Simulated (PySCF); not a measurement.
Isomers of C4H8S.

All values: CAM-B3LYP/def2-SVPD (PySCF) at PBE0-D3(BJ)/def2-SVP geometries, gas phase, one conformer each. Core orbitals are frozen in the response; Δα² is half the sum of the squared differences of the principal polarisabilities.

(1) Rank by polarisability anisotropy Δα, highest first.
A. `[CH2:1]1[CH2:2][CH2:3][S:4][CH2:5]1` with C5–C1–C2–C3 49°, C1–C2–C3–S4 -38°, C2–C3–S4–C5 14°, C3–S4–C5–C1 14°
B. `[CH3:1]/[CH:2]=[CH:3]/[S:4][CH3:5]` with C2–C3–S4–C5 180°
C. `[CH3:1][CH2:2][C:3]([CH3:4])=[S:5]` with C1–C2–C3–C4 67°
D. `[CH3:1][S:2][CH:3]1[CH2:4][CH2:5]1` with C1–S2–C3–C4 145°

(2) Rank by vertical ionisation energy (ΔSCF), lowest first.
A. `[CH3:1]/[CH:2]=[CH:3]/[S:4][CH3:5]` with C2–C3–S4–C5 180°
B. 2,2-dimethylthiirane, `CC1(C)CS1`
C. `[CH2:1]1[CH2:2][CH2:3][S:4][CH2:5]1` with C5–C1–C2–C3 49°, C1–C2–C3–S4 -38°, C2–C3–S4–C5 14°, C3–S4–C5–C1 14°
D. `[CH3:1][S:2][CH:3]1[CH2:4][CH2:5]1` with C1–S2–C3–C4 145°

(3) Rank by HOMO energy, highest first.
A. `[CH3:1]/[CH:2]=[CH:3]/[S:4][CH3:5]` with C2–C3–S4–C5 180°
B. `[CH2:1]1[CH2:2][CH2:3][S:4][CH2:5]1` with C5–C1–C2–C3 49°, C1–C2–C3–S4 -38°, C2–C3–S4–C5 14°, C3–S4–C5–C1 14° (tetrahydrothiophene)
C. 2,2-dimethylthiirane (`CC1(C)CS1`)
D. `[CH3:1][CH2:2][C:3]([CH3:4])=[S:5]` with C1–C2–C3–C4 67°

## Answers

(1) B (7.17 Å³), C (4.15 Å³), D (3.08 Å³), A (1.99 Å³).

(2) A (7.90 eV), C (8.43 eV), D (8.56 eV), B (8.69 eV).

(3) A (-7.10 eV), B (-7.51 eV), D (-7.63 eV), C (-7.80 eV).

All values together:

```json
{"SMILES": "C/C=C/SC", "μ (D)": "1.49", "HOMO (eV)": "-7.10", "LUMO (eV)": "1.26", "α (Å³)": "11.16", "Δα (Å³)": "7.17", "ΔSCF removal energy (eV)": "7.90"}
{"SMILES": "CC1(C)CS1", "μ (D)": "2.16", "HOMO (eV)": "-7.80", "LUMO (eV)": "0.98", "α (Å³)": "10.13", "Δα (Å³)": "1.84", "ΔSCF removal energy (eV)": "8.69"}
{"SMILES": "C1CCSC1", "μ (D)": "2.15", "HOMO (eV)": "-7.51", "LUMO (eV)": "1.27", "α (Å³)": "9.83", "Δα (Å³)": "1.99", "ΔSCF removal energy (eV)": "8.43"}
{"SMILES": "CSC1CC1", "μ (D)": "1.65", "HOMO (eV)": "-7.66", "LUMO (eV)": "1.27", "α (Å³)": "10.12", "Δα (Å³)": "3.08", "ΔSCF removal energy (eV)": "8.56"}
{"SMILES": "CCC(C)=S", "μ (D)": "3.03", "HOMO (eV)": "-7.63", "LUMO (eV)": "-0.84", "α (Å³)": "10.68", "Δα (Å³)": "4.15", "ΔSCF removal energy (eV)": "8.48"}
```

Conformers: `[CH3:1]/[CH:2]=[CH:3]/[S:4][CH3:5]` with C2–C3–S4–C5 180°; `[CH2:1]1[CH2:2][CH2:3][S:4][CH2:5]1` with C5–C1–C2–C3 49°, C1–C2–C3–S4 -38°, C2–C3–S4–C5 14°, C3–S4–C5–C1 14°; `[CH3:1][S:2][CH:3]1[CH2:4][CH2:5]1` with C1–S2–C3–C4 145°; `[CH3:1][CH2:2][C:3]([CH3:4])=[S:5]` with C1–C2–C3–C4 67°.

Problem. By how much does the ΔSCF value exceed −ε(HOMO) over the species that have both?

Solution. By 0.80 to 0.92 eV, 0.87 eV on average, over 5 species.

Timing: 5 timed runs behind this (TDDFT CAM-B3LYP/def2-SVPD; inputs of 13 atoms) took 34 to 64 s of wall time each (median 44 s), on one thread of Arm Neoverse N1 or Arm Neoverse V1 (where recorded). Some hosts were shared, so the times are rough.
